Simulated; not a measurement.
System: C7H15, charge 0, multiplicity 2. It need not be the lowest isomer of its formula. SMILES: C[CH]C(CC)CC
Coordinates optimised at B3LYP-D3(BJ)/def2-TZVP:
```
C
H 1 1.1016
C 1 1.4929 2 107.62
H 3 1.0838 1 118.86 2 -134.96
C 3 1.4855 4 118.73 1 171.21
H 5 1.0917 3 111.78 4 30.15
H 5 1.0949 6 108.18 3 -123.13
H 5 1.1011 6 106.55 7 -113.77
C 1 1.5355 2 107.35 3 -119.60
H 9 1.0935 1 107.77 2 63.22
H 9 1.0940 10 105.87 1 -116.78
C 9 1.5256 10 109.25 11 -118.01
H 12 1.0913 9 111.96 10 173.37
H 12 1.0915 13 107.42 9 122.00
H 12 1.0930 13 107.58 14 115.66
C 1 1.5512 2 105.26 3 119.43
H 16 1.0928 1 108.99 2 54.59
H 16 1.0929 17 105.86 1 116.04
C 16 1.5259 17 109.80 18 117.90
H 19 1.0914 16 110.86 17 -60.64
H 19 1.0914 20 107.46 16 -122.39
H 19 1.0920 20 107.86 21 -115.70
```
Charge 0, spin multiplicity 2.


Property: enthalpy of formation at 298 K (from the atomisation energy, B3LYP-D3(BJ)/def2-TZVP harmonic zero-point and thermal terms from the program, and the atoms' enthalpies of formation in the G2/97 table; no spin-orbit terms, and no core term in the frozen-core levels), in kJ/mol. Valence correlation only, unless marked. UHF or UKS for open shells. Spin-orbit coupling is left out. No relativistic terms. The coupled-cluster limit lacks core correlation, which all-electron functionals hold. Basis-set limits of correlation are two-point, X^-3; Hartree-Fock from the larger set. [CCSD(T)-MP2]/basis is that difference in the basis named.

| level | program | enthalpy of formation at 298 K (kJ/mol) |
|---|---|---|
| HF/6-31G* | unnamed code | 2066.8 |
| HF/cc-pVDZ | unnamed code | 2158.3 |
| PBE-D3(BJ)/def2-TZVPD | unnamed code + dftd3 | -144.0 |
| BLYP-D3(BJ)/def2-TZVPD | unnamed code + dftd3 | 65.3 |
| revPBE-D3(BJ)/def2-TZVPD | unnamed code + dftd3 | 57.7 |
| revPBE/def2-TZVPD | unnamed code | 184.5 |
| PBE0/def2-SVP | unnamed code | -108.5 |
| PBE0-D4/def2-TZVP | unnamed code + dftd4 | -57.2 |
| BHLYP-D3(BJ)/def2-TZVPD | unnamed code + dftd3 | 166.2 |
| BHLYP/def2-TZVPD | unnamed code | 228.8 |
| r2SCANh/def2-TZVPD | unnamed code | 23.8 |
| HSE06-D3(BJ)/def2-TZVPD | unnamed code + dftd3 | -58.1 |
| HSE06-D4/def2-TZVPD | unnamed code + dftd4 | -62.7 |
| LC-wPBE-D4/def2-TZVPD | unnamed code + dftd4 | -37.0 |
| wB97X-V/def2-TZVPD | unnamed code | 8.0 |
| B2GP-PLYP-D3(BJ)/def2-TZVPD | unnamed code + dftd3 | 110.8 |
| RI-MP2/cc-pVQZ | unnamed code | 25.1 |
| SCS-MP2/cc-pVDZ | unnamed code | 554.1 |
| CCSD/6-31G* | unnamed code | 774.1 |
| CCSD/cc-pVDZ | unnamed code | 640.1 |
| RI-MP2/CBS(cc-pVTZ,cc-pVQZ)+[CCSD(T)-MP2]/cc-pVTZ | unnamed code | 14.2 |
